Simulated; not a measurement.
System: hcp Y. Method: PBE (plane waves, PAW).

A relaxed, unreconstructed slab of the (11-20) face has 16 atoms, two equal faces of 36.078 Å² each and an energy of -61574.1258 eV. A bulk cell of 4 atoms with the same orientation and in-plane k mesh has -15394.6781 eV. Energies are extrapolated to zero smearing.

Run with plane-wave cutoff 500 eV, 10×10×1 k mesh (along the axes of the cell as run), Fermi–Dirac smearing 0.1 eV, scalar-relativistic PAW data made under PBE.

Worked out: γ = (E_slab − N E_bulk per atom)/2A = [-61574.1258 − 16 × (-15394.6781/4)]/(2 × 36.078) = 0.0636 eV/Å². With 16.022 J/m² per eV/Å² this is 1.02 J/m², or 2.29 eV per surface cell and face.
